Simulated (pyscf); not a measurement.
5 gas-phase steps of one pattern: four-centre exchange on the singlet surface, H–N + Hf–O or H–N + O–Ti or H–N + O–Zr broken and H–O + Hf–N or H–O + N–Ti or H–O + N–Zr formed. Structures and frequencies: ωB97X-D3(BJ)/def2-SVP in PySCF. Electronic energies in kcal/mol, between the relaxed ends of the descent from the saddle (adducts or complexes of the species named), with the reactant end as zero; ΔE‡ and ΔE at ωB97X-D3(BJ)/def2-TZVP. Rows were drawn at random from the steps of this pattern with a verified saddle, stable references and a bound adduct at one end at least.

| row | step | ΔE | ΔE‡ |
|---|---|---|---|
| 1 | NH₃ + H₂N–Ti(NH₂)(NH₂)–OH → H₂N–Ti(NH₂)(NH₂)–NH₂ + H₂O | +18.0 | 24.0 |
| 2 | HO–Hf(OH)(OH)–OH + NH₃ → H₂O + H₂N–Hf(OH)(OH)–OH | +22.9 | 28.3 |
| 3 | HO–Zr(OH)(F)–F + NH₃ → H₂O + H₂N–Zr(OH)(F)–F | +23.0 | ? |
| 4 | HO–Zr(OH)(Cl)–Cl + NH₃ → H₂O + H₂N–Zr(OH)(Cl)–Cl | +23.8 | 29.5 |
| 5 | NH₃ + H₃Si–O–Ti(Cl)(Cl)–Cl → H₂N–Ti(Cl)(Cl)–Cl + HO–SiH₃ | +26.4 | 38.2 |

Q: Fit ΔE‡ = a + b·ΔE to the other rows and predict row 3.

A: Over the 4 complete rows the means are +22.8 (ΔE) and 30.0 (ΔE‡); least squares gives b = 1.56 and a = -5.5 kcal/mol, with residuals of 2.0 kcal/mol (root mean square; largest 2.5, row 5). For row 3: -5.5 + 1.56 × (+23.0) = 30.4 kcal/mol. The computed barrier is 29.4 kcal/mol, 1.0 under the line. The scatter is small against the spread of the barriers (24.0 to 38.2 kcal/mol), but the line rests on four points and its slope is set almost wholly by rows 1 and 5. Each barrier is that of the saddle found. Elements past Kr carry the def2 core potentials, without spin-orbit coupling.
